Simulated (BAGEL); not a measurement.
**CH2ClN (SMILES [H]/N=C/Cl): HF/STO-3G (density fitting with qzvpp-jkfit)**

Aim: the energy change on altering one bond length of CH2ClN at HF/STO-3G (density fitting with qzvpp-jkfit), from 2 runs. 

Program for the calculation: BAGEL 1.2.2.

1 further run of the same task is left out (it didn't finish). Runs told in other sessions of the task aren't counted.

### Step 1. The structure to begin with

CH2ClN: 5 atoms, total charge 0, spin state singlet. As SMILES, `[H]/N=C/Cl`. Geometry: relaxed at PBE0-D4/def2-TZVP.

Bond lengths: N1–C2 1.247 Å, C2–Cl3 1.729 Å, N1–H4 1.019 Å, C2–H5 1.091 Å. Angles: N1–C2–Cl3 121.0°, N1–C2–H5 128.0°, Cl3–C2–H5 111.0°, C2–N1–H4 110.5°.

### Step 2. A single-point energy at HF/STO-3G (density fitting with qzvpp-jkfit)

Input file input.json:

```json
{ "bagel" : [

{
  "title" : "molecule",
  "basis" : "sto-3g",
  "df_basis" : "qzvpp-jkfit",
  "angstrom" : true,
  "geometry" : [
    { "atom" : "N", "xyz" : [   -0.754800,   -0.588400,   -0.272200 ] },
    { "atom" : "C", "xyz" : [    0.240900,    0.066200,    0.096600 ] },
    { "atom" : "Cl", "xyz" : [    1.513100,   -0.680300,    0.999000 ] },
    { "atom" : "H", "xyz" : [   -1.400600,    0.006400,   -0.789200 ] },
    { "atom" : "H", "xyz" : [    0.451300,    1.122600,   -0.075600 ] }
  ]
},
{
  "title" : "hf"
},
{
  "title" : "print",
  "file" : "orbitals.molden",
  "orbitals" : true
}

]}
```

On the command line:

```console
BAGEL_NUM_THREADS=1 BAGEL input.json > input.out
```

The program printed:

```text
* using 1 threads per process

  ===============================================================
  ===============================================================

  *** Geometry ***

  { "atom" : "N", "xyz" : [     -1.426365,     -1.111915,     -0.514383 ] },
  { "atom" : "C", "xyz" : [      0.455235,      0.125100,      0.182548 ] },
  { "atom" : "Cl", "xyz" : [      2.859345,     -1.285581,      1.887836 ] },
  { "atom" : "H", "xyz" : [     -2.646750,      0.012094,     -1.491372 ] },
  { "atom" : "H", "xyz" : [      0.852833,      2.121407,     -0.142863 ] },

  Number of auxiliary basis functions:      316

  Since a DF basis is specified, we compute 2- and 3-index integrals:
    o Being stored without compression. Storage requirement is 0.001 GB

  Number of basis functions:       21
  Number of electrons      :       32

    * METHOD: MOLECULE                             0.05

  *** RHF ***

  === Nuclear Repulsion ===
    89.8849762338

      * DIIS with orbital gradients will be used.

  === RHF iteration (sto-3g) ===
      0       -546.72031805          0.02825846           0.00
      1       -546.79553248          0.01673830           0.00
      2       -546.82589657          0.00181730           0.00
      3       -546.82695915          0.00060529           0.00
      4       -546.82710179          0.00018321           0.00
      5       -546.82711439          0.00002519           0.00
      6       -546.82711458          0.00000632           0.00
      7       -546.82711459          0.00000084           0.00
      8       -546.82711459          0.00000016           0.00
      9       -546.82711459          0.00000007           0.00
     10       -546.82711459          0.00000001           0.00
    * SCF iteration converged.

    * Permanent dipole moment:
           (    0.440558,    -1.024217,     0.521138) a.u.

    * METHOD: HF                                   0.08

    * METHOD: PRINT                                0.00

  ===============================================================
```

Run time: 0.26 s. Hardware: 1 thread of Arm Neoverse V2, shared host.

### Step 3. The distorted shape

Input file input.json:

```json
{ "bagel" : [

{
  "title" : "molecule",
  "basis" : "sto-3g",
  "df_basis" : "qzvpp-jkfit",
  "angstrom" : true,
  "geometry" : [
    { "atom" : "N", "xyz" : [   -0.657944,   -0.677607,   -0.194661 ] },
    { "atom" : "C", "xyz" : [    0.337756,   -0.023007,    0.174139 ] },
    { "atom" : "Cl", "xyz" : [    1.609956,   -0.769507,    1.076539 ] },
    { "atom" : "H", "xyz" : [   -1.400600,    0.006400,   -0.789200 ] },
    { "atom" : "H", "xyz" : [    0.548156,    1.033393,    0.001939 ] }
  ]
},
{ "title" : "hf" },
{ "title" : "print", "file" : "orbitals.molden", "orbitals" : true }

]}
```

On the command line:

```console
BAGEL_NUM_THREADS=1 BAGEL input.json > input.out
```

The program printed:

```text
* using 1 threads per process

  ===============================================================
  ===============================================================

  *** Geometry ***

  { "atom" : "N", "xyz" : [     -1.243334,     -1.280492,     -0.367856 ] },
  { "atom" : "C", "xyz" : [      0.638266,     -0.043477,      0.329075 ] },
  { "atom" : "Cl", "xyz" : [      3.042376,     -1.454157,      2.034364 ] },
  { "atom" : "H", "xyz" : [     -2.646750,      0.012094,     -1.491372 ] },
  { "atom" : "H", "xyz" : [      1.035865,      1.952830,      0.003664 ] },

  Number of auxiliary basis functions:      316

  Since a DF basis is specified, we compute 2- and 3-index integrals:
    o Being stored without compression. Storage requirement is 0.001 GB

  Number of basis functions:       21
  Number of electrons      :       32

    * METHOD: MOLECULE                             0.05

  *** RHF ***

  === Nuclear Repulsion ===
    89.2017704950

      * DIIS with orbital gradients will be used.

  === RHF iteration (sto-3g) ===
      0       -546.71155675          0.02805487           0.00
      1       -546.78408257          0.01682031           0.00
      2       -546.81423022          0.00182709           0.00
      3       -546.81528580          0.00061897           0.00
      4       -546.81543180          0.00019218           0.00
      5       -546.81544573          0.00002811           0.00
      6       -546.81544596          0.00000670           0.00
      7       -546.81544598          0.00000100           0.00
      8       -546.81544598          0.00000025           0.00
      9       -546.81544598          0.00000008           0.00
     10       -546.81544598          0.00000001           0.00
     11       -546.81544598          0.00000000           0.00
    * SCF iteration converged.

    * Permanent dipole moment:
           (    0.455425,    -1.010458,     0.525561) a.u.

    * METHOD: HF                                   0.09

    * METHOD: PRINT                                0.00

  ===============================================================
```

It took 0.26 s on 1 thread of Arm Neoverse V2, shared host.

### Step 4. Outcome

Level: HF/STO-3G (density fitting with qzvpp-jkfit).

| quantity | value |
| --- | --- |
| first shape: total energy | -546.82711 Eh |
| first shape: dipole moment | 3.13 D |
| first shape: HOMO energy | -10.14 eV |
| first shape: LUMO energy | 7.15 eV |
| first shape: HOMO–LUMO gap | 17.29 eV |
| distorted shape: total energy | -546.81545 Eh |
| distorted shape: dipole moment | 3.12 D |
| distorted shape: HOMO energy | -10.09 eV |
| distorted shape: LUMO energy | 7.27 eV |
| distorted shape: HOMO–LUMO gap | 17.36 eV |
| energy change with the N1–H4 bond stretched from 1.019 to 1.172 Å | 0.318 eV |

In words: With the N1–H4 bond stretched from 1.019 to 1.172 Å the energy rises by 0.32 eV (7.3 kcal/mol). The first shape isn't relaxed at this level, so the change isn't measured from a minimum. The minimal basis adds a large error of its own.
